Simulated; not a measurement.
**SiHOF: an energy map over two coordinates**

Aim: map the energy of FHOSi, SMILES O=[SiH]F over two coordinates, and find its wells, ridges and stiffness.

Program: an electronic-structure code. Level of theory: RKS CAM-B3LYP-D4/def2-TZVP. These are calculated values, not measurements.

### 1 Starting geometry

4 atoms, charge 0, spin multiplicity 1.

Atoms are counted from 1 here; the program's logs count them from 0.

Bond lengths: O1–Si2 1.539 Å, Si2–F3 1.622 Å, Si2–H4 1.490 Å. Angles: O1–Si2–F3 126.2°, O1–Si2–H4 128.6°, F3–Si2–H4 105.2°.

As a file:

```mol
FHOSi
  3D, bonds by distance, orders not assigned

  4  3  0  0  0  0  0  0  0  0999 V2000
    0.6546   -0.8730    1.2065 O   0  0
    0.0616   -0.0249    0.0669 Si  0  0
   -1.3166   -0.3267   -0.7330 F   0  0
    0.6004    1.2246   -0.5403 H   0  0
  1  2  8  0
  2  3  8  0
  2  4  8  0
M  END
```

### 2 Relaxing the molecule

Contents of input.yaml:

```yaml
crystal:
  periodic: [false, false, false]
  atoms:
    - { symbol: O, position_ang: [0.654555, -0.872983, 1.206466] }
    - { symbol: Si, position_ang: [0.061623, -0.024937, 0.066867] }
    - { symbol: F, position_ang: [-1.316573, -0.326691, -0.732993] }
    - { symbol: H, position_ang: [0.600395, 1.224611, -0.540329] }
basis:
  gaussian: { orbitals: def2-TZVP }
hamiltonian:
  xc: { name: CAM-B3LYP }
  dispersion: d4
output:
  forces: true
relax:
  f_tol: 0.003
  max_steps: 120
```

On the command line:

```bash
> dft run input.yaml --threads 1 --pin off --max-ram 2560MiB --backend cpu --events-out ev --progress --plain --runs-dir out
```

The log of the run:

```text
Warning: RAYON_NUM_THREADS=1 ignored (pool sized by the plan → 1); use --threads N
The last accepted step is kept in <dir> (removed where the run ends without a failure and the disk answers)
Engine: dft, aarch64-unknown-linux-gnu
Functional definition: CAM-B3LYP
  parameter alpha = 0.19
  parameter beta = 0.46
  parameter omega = 0.33/bohr
  parameter ac = 0.81
  exchange = (1 - alpha - beta)*b88_x + beta*b88_x_sr(omega) + alpha*exact_x + beta*exact_x_lr(omega)
  correlation = (1 - ac)*vwn5_c + ac*lyp_c
612 factors; their error is unknown
173 factors; integrals over basis functions are off by at most 2.3e-6 eV
mean field evaluation 1: about -12652.5265 eV, gradient 6.9e1 eV
mean field evaluation 2: about -12616.9391 eV, gradient 1.5e2 eV
mean field evaluation 4: about -12660.5471 eV, gradient 1.1e1 eV
mean field evaluation 8: about -12660.7403 eV, gradient 1.1e-1 eV
mean field -12660.74028242 eV, -465.2736236210 hartree, gradient 3.0e-5 eV, S^2 0.000000; 0 other end points of the search recorded, 0 dependent functions left out
the calculation of the forces begins
reference -12660.74037866 eV, -465.2736271577 hartree; 16, 16 occupied and 89, 89 virtual orbitals, 612 factors
relax step   1: F+E_penalty+E_count = -12660.78404108 eV  Δ(F+E_penalty+E_count) = +0.000e0 eV  max|allowed force component| = 1.652e0 eV/Å  Δτ_max = 0.0000 Å  (26 SCF iters, accepted)
these checks for a lower state are left out or cut short: starts, cluster_reference, orbital_swaps, neighbouring_geometries, increment
612 factors; their error is unknown
173 factors; integrals over basis functions are off by at most 2.2e-6 eV
mean field evaluation 16: about -12660.7636 eV, gradient 1.9e0 eV
mean field -12660.80853788 eV, -465.2761319630 hartree, gradient 2.4e-5 eV, S^2 0.000000; 0 other end points of the search recorded, 0 dependent functions left out
the calculation of the forces begins
reference -12660.80863376 eV, -465.2761354865 hartree; 16, 16 occupied and 89, 89 virtual orbitals, 612 factors
relax step   2: F+E_penalty+E_count = -12660.85243172 eV  Δ(F+E_penalty+E_count) = -6.839e-2 eV  max|allowed force component| = 8.340e-1 eV/Å  Δτ_max = 0.0234 Å  (30 SCF iters, accepted)
these checks for a lower state are left out or cut short: starts, cluster_reference, orbital_swaps, neighbouring_geometries, increment
612 factors; their error is unknown
173 factors; integrals over basis functions are off by at most 2.1e-6 eV
mean field -12660.83196859 eV, -465.2769930256 hartree, gradient 2.6e-5 eV, S^2 0.000000; 0 other end points of the search recorded, 0 dependent functions left out
the calculation of the forces begins
reference -12660.83206414 eV, -465.2769965371 hartree; 16, 16 occupied and 89, 89 virtual orbitals, 612 factors
relax step   3: F+E_penalty+E_count = -12660.87600311 eV  Δ(F+E_penalty+E_count) = -2.357e-2 eV  max|allowed force component| = 9.968e-2 eV/Å  Δτ_max = 0.0241 Å  (30 SCF iters, accepted)
these checks for a lower state are left out or cut short: starts, cluster_reference, orbital_swaps, neighbouring_geometries, increment
612 factors; their error is unknown
173 factors; integrals over basis functions are off by at most 2.1e-6 eV
mean field evaluation 32: about -12660.8327 eV, gradient 9.5e-2 eV
mean field -12660.83273405 eV, -465.2770211558 hartree, gradient 1.8e-5 eV, S^2 0.000000; 0 other end points of the search recorded, 0 dependent functions left out
the calculation of the forces begins
reference -12660.83282969 eV, -465.2770246704 hartree; 16, 16 occupied and 89, 89 virtual orbitals, 612 factors
relax step   4: F+E_penalty+E_count = -12660.87674510 eV  Δ(F+E_penalty+E_count) = -7.420e-4 eV  max|allowed force component| = 5.386e-2 eV/Å  Δτ_max = 0.0104 Å  (30 SCF iters, accepted)
these checks for a lower state are left out or cut short: starts, cluster_reference, orbital_swaps, neighbouring_geometries, increment
612 factors; their error is unknown
173 factors; integrals over basis functions are off by at most 2.1e-6 eV
mean field -12660.83285357 eV, -465.2770255481 hartree, gradient 1.8e-5 eV, S^2 0.000000; 0 other end points of the search recorded, 0 dependent functions left out
the calculation of the forces begins
reference -12660.83294919 eV, -465.2770290621 hartree; 16, 16 occupied and 89, 89 virtual orbitals, 612 factors
relax step   5: F+E_penalty+E_count = -12660.87687494 eV  Δ(F+E_penalty+E_count) = -1.298e-4 eV  max|allowed force component| = 5.132e-2 eV/Å  Δτ_max = 0.0052 Å  (31 SCF iters, accepted)
these checks for a lower state are left out or cut short: starts, cluster_reference, orbital_swaps, neighbouring_geometries, increment
612 factors; their error is unknown
173 factors; integrals over basis functions are off by at most 2.1e-6 eV
mean field -12660.83291239 eV, -465.2770277096 hartree, gradient 1.5e-5 eV, S^2 0.000000; 0 other end points of the search recorded, 0 dependent functions left out
the calculation of the forces begins
reference -12660.83300801 eV, -465.2770312235 hartree; 16, 16 occupied and 89, 89 virtual orbitals, 612 factors
relax step   6: F+E_penalty+E_count = -12660.87693199 eV  Δ(F+E_penalty+E_count) = -5.705e-5 eV  max|allowed force component| = 2.159e-4 eV/Å  Δτ_max = 0.0016 Å  (25 SCF iters, accepted)
612 factors; their error is unknown
173 factors; integrals over basis functions are off by at most 2.1e-6 eV
mean field evaluation 64: about -12660.8329 eV, gradient 2.2e-4 eV
mean field -12660.83291239 eV, -465.2770277096 hartree, gradient 1.6e-5 eV, S^2 0.000000; 1 other end points of the search recorded, 0 dependent functions left out
the calculation of the forces begins
reference -12660.83300801 eV, -465.2770312235 hartree; 16, 16 occupied and 89, 89 virtual orbitals, 612 factors
Total energy: -12660.87702761 eV, -465.2786489139 hartree
Atom 0 at     0.639302    -0.847665     1.173701 Å, force    -0.000121     0.000047    -0.000163 eV/Å
Atom 1 at     0.052453    -0.027885     0.062446 Å, force     0.000203     0.000047     0.000202 eV/Å
Atom 2 at    -1.284848    -0.322751    -0.712696 Å, force     0.000134     0.000097    -0.000003 eV/Å
Atom 3 at     0.593094     1.198301    -0.523441 Å, force    -0.000216    -0.000191    -0.000037 eV/Å
Dipole moment:    -0.089686     0.500453    -0.474616 e Å
```

Run time: 14 s. Hardware: 1 thread of Arm Neoverse V2, shared host; peak memory 0.16 GiB.

Relaxation path:

```
step  energy from step 1 (eV)  largest force component (eV/Å)
   1                   0.0000                          1.6517
   2                  -0.0684                          0.8340
   3                  -0.0920                          0.0997
   4                  -0.0927                          0.0539
   5                  -0.0928                          0.0513
   6                  -0.0929                          0.0002
```

Bond lengths before and after, largest changes first:

```
  bond  before (Å)  after (Å)  change (Å)
Si2–F3       1.622      1.574      -0.048
O1–Si2       1.539      1.500      -0.039
Si2–H4       1.490      1.463      -0.028
```

### 3 The grid

First coordinate, umbrella angle at Si2 (between each of its bonds and their common axis; 90 is planar): 15 values from 66.0 to 114.0 °. Second coordinate, change of the bonds Si2–O1, Si2–F3, Si2–H4, all alike: 15 values from −0.166 to 0.257 Å.

Nothing else is relaxed (all other coordinates rigid). Energies count from the relaxed molecule at the same level. Points are written as (first, second).

Of the runs on the grid, 3 are shown in the steps below; the others differ only in the two coordinates.

### 4 The run at (93.4°, 0.136 Å)

Contents of input.yaml:

```yaml
crystal:
  periodic: [false, false, false]
  atoms:
    - { symbol: O, position_ang: [0.642121, -0.867671, 1.337195] }
    - { symbol: Si, position_ang: [0.052453, -0.027885, 0.062446] }
    - { symbol: F, position_ang: [-1.449316, -0.29259, -0.710403] }
    - { symbol: H, position_ang: [0.594221, 1.361467, -0.513393] }
basis:
  gaussian: { orbitals: def2-TZVP }
hamiltonian:
  xc: { name: CAM-B3LYP }
  dispersion: d4
output:
  forces: true
```

On the command line:

```bash
> dft run input.yaml --threads 1 --pin off --max-ram 2560MiB --backend cpu --events-out ev --progress --plain --runs-dir out
```

The log of the run:

```text
Warning: RAYON_NUM_THREADS=1 ignored (pool sized by the plan → 1); use --threads N
[... 8 set-up lines as earlier in the session ...]
612 factors; their error is unknown
141 factors; integrals over basis functions are off by at most 1.6e-5 eV
mean field evaluation 1: about -12651.0282 eV, gradient 7.0e1 eV
mean field evaluation 2: about -12596.2103 eV, gradient 1.7e2 eV
mean field evaluation 4: about -12659.6123 eV, gradient 1.5e1 eV
mean field evaluation 8: about -12659.8840 eV, gradient 1.3e-1 eV
mean field evaluation 16: about -12659.9197 eV, gradient 4.1e-5 eV
mean field -12659.91969151 eV, -465.2434674612 hartree, gradient 1.2e-5 eV, S^2 0.000000; 0 other end points of the search recorded, 0 dependent functions left out
the calculation of the forces begins
reference -12659.91978941 eV, -465.2434710590 hartree; 16, 16 occupied and 89, 89 virtual orbitals, 612 factors
Total energy: -12659.96304796 eV, -465.2450607814 hartree
Atom 0 at     0.642121    -0.867671     1.337195 Å, force    -2.061376     2.871870    -4.717412 eV/Å
Atom 1 at     0.052453    -0.027885     0.062446 Å, force    -0.509950    -1.518498     2.644305 eV/Å
Atom 2 at    -1.449316    -0.292590    -0.710403 Å, force     3.210014     0.472803     1.508291 eV/Å
Atom 3 at     0.594221     1.361467    -0.513393 Å, force    -0.638688    -1.826176     0.564816 eV/Å
Dipole moment:     0.041580     0.512191    -0.529833 e Å
```

Wall time 1.9 s (1 thread of Arm Neoverse V2, shared host); peak memory 0.15 GiB.

On the map this point reads 21 kcal/mol.

### 5 Point (90.0°, 0.015 Å)

Contents of input.yaml:

```yaml
crystal:
  periodic: [false, false, false]
  atoms:
    - { symbol: O, position_ang: [0.645172, -0.855864, 1.184806] }
    - { symbol: Si, position_ang: [0.052453, -0.027885, 0.062446] }
    - { symbol: F, position_ang: [-1.297592, -0.325566, -0.72009] }
    - { symbol: H, position_ang: [0.598642, 1.210873, -0.529454] }
basis:
  gaussian: { orbitals: def2-TZVP }
hamiltonian:
  xc: { name: CAM-B3LYP }
  dispersion: d4
output:
  forces: true
```

On the command line:

```bash
> dft run input.yaml --threads 1 --pin off --max-ram 2560MiB --backend cpu --events-out ev --progress --plain --runs-dir out
```

The log of the run:

```text
Warning: RAYON_NUM_THREADS=1 ignored (pool sized by the plan → 1); use --threads N
[... 8 set-up lines as earlier in the session ...]
612 factors; their error is unknown
141 factors; integrals over basis functions are off by at most 3.5e-5 eV
mean field evaluation 1: about -12652.7162 eV, gradient 6.9e1 eV
mean field evaluation 2: about -12620.7287 eV, gradient 1.4e2 eV
mean field evaluation 4: about -12660.6463 eV, gradient 1.1e1 eV
mean field evaluation 8: about -12660.8196 eV, gradient 1.0e-1 eV
mean field evaluation 16: about -12660.8196 eV, gradient 3.0e-5 eV
mean field -12660.81958380 eV, -465.2765378929 hartree, gradient 3.0e-5 eV, S^2 0.000000; 0 other end points of the search recorded, 0 dependent functions left out
the calculation of the forces begins
reference -12660.81967969 eV, -465.2765414169 hartree; 16, 16 occupied and 89, 89 virtual orbitals, 612 factors
Total energy: -12660.86360324 eV, -465.2781555775 hartree
Atom 0 at     0.645172    -0.855864     1.184806 Å, force    -0.366360     0.495127    -0.680206 eV/Å
Atom 1 at     0.052453    -0.027885     0.062446 Å, force     0.009358    -0.354803     0.295332 eV/Å
Atom 2 at    -1.297592    -0.325566    -0.720090 Å, force     0.472088     0.103671     0.273984 eV/Å
Atom 3 at     0.598642     1.210873    -0.529454 Å, force    -0.115086    -0.243994     0.110891 eV/Å
Dipole moment:    -0.081298     0.507862    -0.474258 e Å
```

Wall time 1.9 s (1 thread of Arm Neoverse V2, shared host); peak memory 0.15 GiB.

Energy on the map's scale: 0.31 kcal/mol.

### 6 Point (66.0°, 0.015 Å)

Contents of input.yaml:

```yaml
crystal:
  periodic: [false, false, false]
  atoms:
    - { symbol: O, position_ang: [0.90672, -1.119172, 0.675534] }
    - { symbol: Si, position_ang: [0.052453, -0.027885, 0.062446] }
    - { symbol: F, position_ang: [-0.852986, -0.650884, -1.084572] }
    - { symbol: H, position_ang: [0.856395, 0.777257, -0.880217] }
basis:
  gaussian: { orbitals: def2-TZVP }
hamiltonian:
  xc: { name: CAM-B3LYP }
  dispersion: d4
output:
  forces: true
```

On the command line:

```bash
> dft run input.yaml --threads 1 --pin off --max-ram 2560MiB --backend cpu --events-out ev --progress --plain --runs-dir out
```

The log of the run:

```text
Warning: RAYON_NUM_THREADS=1 ignored (pool sized by the plan → 1); use --threads N
[... 8 set-up lines as earlier in the session ...]
612 factors; their error is unknown
141 factors; integrals over basis functions are off by at most 1.6e-5 eV
mean field evaluation 1: about -12649.9035 eV, gradient 7.2e1 eV
mean field evaluation 2: about -12600.6676 eV, gradient 1.6e2 eV
mean field evaluation 4: about -12658.9319 eV, gradient 1.5e1 eV
mean field evaluation 8: about -12659.2162 eV, gradient 8.7e-2 eV
mean field evaluation 16: about -12659.2524 eV, gradient 3.2e-5 eV
mean field -12659.25239544 eV, -465.2189447831 hartree, gradient 3.2e-5 eV, S^2 0.000000; 0 other end points of the search recorded, 0 dependent functions left out
the calculation of the forces begins
reference -12659.25248972 eV, -465.2189482477 hartree; 16, 16 occupied and 89, 89 virtual orbitals, 612 factors
Total energy: -12659.29675283 eV, -465.2205748870 hartree
Atom 0 at     0.906720    -1.119172     0.675534 Å, force    -0.147297     0.407706     1.846512 eV/Å
Atom 1 at     0.052453    -0.027885     0.062446 Å, force     1.871324    -2.306122    -2.896776 eV/Å
Atom 2 at    -0.852986    -0.650884    -1.084572 Å, force    -1.484576     0.574283     0.341357 eV/Å
Atom 3 at     0.856395     0.777257    -0.880217 Å, force    -0.239451     1.324134     0.708907 eV/Å
Dipole moment:    -0.338854     0.764226     0.014494 e Å
```

Run time: 2 s. Hardware: 1 thread of Arm Neoverse V2, shared host; peak memory 0.15 GiB.

That is 36 kcal/mol from the zero.

### 7 Energy over the grid

120 points were computed, 105 more follow by symmetry. Energies in kcal/mol, from the relaxed molecule at the same level:

| change of the bonds Si2–O1, Si2–F3, Si2–H4, all alike (Å) ↓, umbrella angle at Si2 (between each of its bonds and their common axis; 90 is planar) (°) → | 66.0 | 69.4 | 72.9 | 76.3 | 79.7 | 83.1 | 86.6 | 90.0 | 93.4 | 96.9 | 100.3 | 103.7 | 107.1 | 110.6 | 114.0 |
| --- | --- | --- | --- | --- | --- | --- | --- | --- | --- | --- | --- | --- | --- | --- | --- |
| 0.257 | 83 | 77 | 71 | 67 | 64 | 62 | 60 | 60 | 60 | 62 | 64 | 67 | 71 | 77 | 83 |
| 0.227 | 73 | 67 | 61 | 57 | 53 | 51 | 49 | 49 | 49 | 51 | 53 | 57 | 61 | 67 | 73 |
| 0.197 | 65 | 58 | 52 | 47 | 44 | 41 | 39 | 39 | 39 | 41 | 44 | 47 | 52 | 58 | 65 |
| 0.166 | 57 | 49 | 43 | 38 | 34 | 31 | 30 | 29 | 30 | 31 | 34 | 38 | 43 | 49 | 57 |
| 0.136 | 50 | 42 | 35 | 30 | 26 | 23 | 21 | 20 | 21 | 23 | 26 | 30 | 35 | 42 | 50 |
| 0.106 | 44 | 36 | 29 | 23 | 19 | 16 | 14 | 13 | 14 | 16 | 19 | 23 | 29 | 36 | 44 |
| 0.076 | 40 | 31 | 24 | 18 | 13 | 10 | 8 | 7 | 8 | 10 | 13 | 18 | 24 | 31 | 40 |
| 0.045 | 37 | 28 | 20 | 14 | 9 | 5 | 3 | 3 | 3 | 5 | 9 | 14 | 20 | 28 | 37 |
| 0.015 | 36 | 27 | 19 | 12 | 7 | 3 | 1 | 0 | 1 | 3 | 7 | 12 | 19 | 27 | 36 |
| −0.015 | 38 | 28 | 20 | 13 | 7 | 3 | 1 | 0 | 1 | 3 | 7 | 13 | 20 | 28 | 38 |
| −0.045 | 43 | 32 | 23 | 16 | 10 | 6 | 4 | 3 | 4 | 6 | 10 | 16 | 23 | 32 | 43 |
| −0.076 | 51 | 40 | 31 | 23 | 17 | 13 | 10 | 9 | 10 | 13 | 17 | 23 | 31 | 40 | 51 |
| −0.106 | 63 | 52 | 42 | 34 | 27 | 23 | 20 | 19 | 20 | 23 | 27 | 34 | 42 | 52 | 63 |
| −0.136 | 80 | 68 | 57 | 49 | 42 | 38 | 35 | 34 | 35 | 38 | 42 | 49 | 57 | 68 | 80 |
| −0.166 | 102 | 89 | 78 | 69 | 62 | 58 | 55 | 54 | 55 | 58 | 62 | 69 | 78 | 89 | 102 |

On the same grid, largest force on an atom (eV/Å):

```csv
"change of the bonds Si2–O1, Si2–F3, Si2–H4, all alike (Å) ↓, umbrella angle at Si2 (between each of its bonds and their common axis; 90 is planar) (°) →",66.0,69.4,72.9,76.3,79.7,83.1,86.6,90.0,93.4,96.9,100.3,103.7,107.1,110.6,114.0
0.257,8.5,7.8,7.4,7.6,7.8,7.9,8.0,8.0,8.0,7.9,7.8,7.6,7.4,7.8,8.5
0.227,8.4,7.7,7.1,7.3,7.5,7.6,7.7,7.7,7.7,7.6,7.5,7.3,7.1,7.7,8.4
0.197,8.1,7.5,6.7,6.9,7.0,7.1,7.2,7.2,7.2,7.1,7.0,6.9,6.7,7.5,8.1
0.166,7.8,7.2,6.4,6.3,6.4,6.6,6.6,6.6,6.6,6.6,6.4,6.3,6.4,7.2,7.8
0.136,7.4,6.8,6.0,5.6,5.7,5.8,5.9,5.9,5.9,5.8,5.7,5.6,6.0,6.8,7.4
0.106,6.8,6.3,5.6,4.8,4.8,4.9,5.0,5.0,5.0,4.9,4.8,4.8,5.6,6.3,6.8
0.076,6.1,5.6,5.0,4.3,3.7,3.8,3.9,3.9,3.9,3.8,3.7,4.3,5.0,5.6,6.1
0.045,5.2,4.8,4.3,3.6,2.9,2.5,2.5,2.5,2.5,2.5,2.9,3.6,4.3,4.8,5.2
0.015,4.1,3.9,3.5,3.0,2.3,1.6,0.9,0.9,0.9,1.6,2.3,3.0,3.5,3.9,4.1
−0.015,3.1,3.0,2.7,2.4,1.9,1.4,1.1,1.0,1.1,1.4,1.9,2.4,2.7,3.0,3.1
−0.045,5.1,4.6,4.2,3.9,3.6,3.4,3.3,3.3,3.3,3.4,3.6,3.9,4.2,4.6,5.1
−0.076,7.7,7.3,6.9,6.6,6.4,6.2,6.1,6.0,6.1,6.2,6.4,6.6,6.9,7.3,7.7
−0.106,10.9,10.4,10.0,9.7,9.5,9.3,9.2,9.2,9.2,9.3,9.5,9.7,10.0,10.4,10.9
−0.136,14.6,14.1,13.7,13.4,13.2,13.0,13.0,12.9,13.0,13.0,13.2,13.4,13.7,14.1,14.6
−0.166,18.9,18.4,18.0,17.8,17.5,17.4,17.3,17.3,17.3,17.4,17.5,17.8,18.0,18.4,18.9
```

### 8 Outcome

```
                       quantity                                                                          value
                   lowest point                                                (90.0°, 0.015 Å), 0.31 kcal/mol
         highest computed point                               (66.0°, −0.166 Å), 102 kcal/mol above the lowest
largest force on an atom (eV/Å)  0.9 at (90.0°, 0.015 Å) to 18.9 at (66.0°, −0.166 Å); 0.9 at the lowest point
        time for the whole task                                               4.2 min on 1 thread, shared host
```

In words: The lowest computed point is at (90.0°, 0.015 Å), 0.31 kcal/mol from the relaxed molecule at the same level. The grid is coarse, so the true minimum lies between grid points and may sit elsewhere than the lowest one. No other kind of well shows on this grid. The highest computed point, (66.0°, −0.166 Å), lies 102 kcal/mol above the lowest. Round the minimum the two coordinates are nearly uncoupled.
